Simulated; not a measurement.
Wurtzite ZnSe (metastable phase), treated with BLYP (plane waves, PAW).

Settings: plane-wave cutoff 520 eV, 12×12×6 k mesh (along the axes of the cell as run), Fermi–Dirac smearing 0.01 eV, scalar-relativistic PAW data made under PBE.

The volume scan:

```
V (Å³/atom)  E − E_lowest (meV/atom)
-----------  -----------------------
23.984                          6.47
24.483                          1.56
24.983                          0.00
25.483                          1.44
25.982                          5.57
```

Fit the third-order Birch–Murnaghan equation and give B0 and B′.

V0 = 24.983 Å³/atom, B0 = 48.0 GPa, B′ = 4.6 (fit to the energies at full precision).

Shape and atoms are relaxed at each volume.

Note: the cell is over a tenth larger than the published one: the level's own overestimate first of all, though another phase or state, or a fault of the published cell, is possible; the bulk modulus comes from volumes at which shape and atoms were relaxed.

The computed numbers hold no vibrational or temperature effects.
